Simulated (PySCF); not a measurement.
**EPR parameters of C4H5F2**

Compound: C4H5F2 (doublet state).
Z-matrix (Å and degrees, GFN2-xTB geometry), rows numbered from 1:
```
F 
C   1  1.3795
F   2  1.3563  1  105.35
C   2  1.4690  1  112.01  3   121.68
C   4  1.4626  2  131.62  1    28.58
C   4  1.4646  2  132.22  1   -60.01
H   2  1.1034  1  106.35  3  -114.17
H   5  1.0841  4  118.77  6   109.75
H   5  1.0812  4  118.70  6  -105.87
H   6  1.0810  4  118.82  5   105.92
H   6  1.0843  4  118.60  5  -109.89
```

The hyperfine couplings belong to this conformer and change with its torsions.

Identity: `FC(F)[C]1CC1` [radical].

Method: UKS B3LYP, pcH-1 on C F H, non-relativistic, mean-field spin-orbit, GIAO (PySCF 2.14.0). Geometry: GFN2-xTB, one conformer, isolated molecule. Couplings are sensitive to structure, and on GFN2-xTB geometries they can be far from those on DFT ones. No stability test was run, so a lower SCF solution isn't excluded.

- g1, g2, g3: 2.00221, 2.00270, 2.00296
- g_iso: 2.00262
- Form of g: rhombic: the two nearest values differ by 35 % of g3 − g1
- ⟨S²⟩: 0.7531 (exact 0.7500)
- α and β electrons: 24, 23
- Basis functions: 200

Isotropic coupling and dipolar principal values T1 to T3, in 10⁻⁴ cm⁻¹; ρ(0) is the spin density at the nucleus (1 × 10⁻⁴ cm⁻¹ = 2.998 MHz):

| atom | isotope | a_iso | T1 | T2 | T3 | Mulliken spin population | ρ(0) (bohr⁻³) |
| --- | --- | --- | --- | --- | --- | --- | --- |
| F1 | 19F | 61.7 | -31.1 | -29.4 | 60.5 | 0.03 | 0.0440 |
| C2 | 13C | 9.1 | -0.9 | -0.7 | 1.6 | -0.02 | 0.0241 |
| F3 | 19F | -2.0 | -4.0 | -0.8 | 4.8 | 0.00 | -0.0014 |
| C4 | 13C | 93.7 | -25.1 | -23.6 | 48.7 | 0.93 | 0.2499 |
| C5 | 13C | -6.4 | -1.6 | 0.1 | 1.5 | -0.03 | -0.0169 |
| C6 | 13C | -5.5 | -1.8 | -0.2 | 2.0 | -0.03 | -0.0148 |
| H7 | 1H | 8.1 | -2.4 | -1.2 | 3.6 | 0.01 | 0.0054 |
| H8 | 1H | 15.5 | -1.7 | -0.7 | 2.4 | 0.02 | 0.0104 |
| H9 | 1H | 27.4 | -2.1 | -1.3 | 3.4 | 0.03 | 0.0184 |
| H10 | 1H | 26.3 | -2.2 | -1.4 | 3.5 | 0.03 | 0.0176 |
| H11 | 1H | 16.8 | -1.8 | -0.7 | 2.5 | 0.02 | 0.0113 |

The largest Mulliken spin population is on C4 (+0.93). The angles at C4 add up to 326.5°, so it is pyramidal.

Axes: g3 points within 9° of the C2–C4 bond.

Under fast tumbling the dipolar parts average out, and these isotropic splittings remain: 2 × 19F (F1/F3, I = 1/2, 3 lines) with 3.19 mT, 4 × 1H (H8/H9/H10/H11, I = 1/2, 5 lines) with 2.30 mT and 1 × 1H (H7, I = 1/2, 2 lines) with 0.87 mT.

Nuclei that the bonding pattern makes equivalent are averaged, as if the motion that swaps them (rotation, inversion, ring flip) were fast. The 19F value of +89.5 MHz is a mean of couplings from -6.0 to 185.1 MHz in this one geometry, not an average over conformers. The 1H value of +64.4 MHz is a mean of couplings from 46.4 to 82.2 MHz in this one geometry, not an average over conformers.

The 13C coupling of C4 (281.0 MHz) shows only in satellite lines or after enrichment, since that isotope makes up about 1.07 % of natural carbon.

β density exceeds α density at some nuclei, such as C5/C6 (-0.0159), spin density in bohr⁻³. In a single determinant that takes different orbitals for the two spins, that is spin polarisation.

Hardware: an Intel Xeon at 2.50 GHz with one thread, no GPU (shared host). Cost: 58 s (grids of density and orbitals included), 0.79 GiB resident at most.
